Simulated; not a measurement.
fcc Cu

The numbers are results of PBE (plane waves, PAW), not measurements.

Run with plane-wave cutoff 500 eV, 10×22×1 k mesh (along the axes of the cell as run), Fermi–Dirac smearing 0.1 eV, scalar-relativistic PAW data made under PBE.

Cell: relaxed at this level.

| Item | Value |
|---|---|
| surface energy of the (211) face | 1.52 J/m² |
| work function of the (211) face | 4.51 eV |

The slab of 24 atoms is relaxed and unreconstructed.

Computed values are for the static lattice.

Computing time: very roughly 2.4 core-hours.
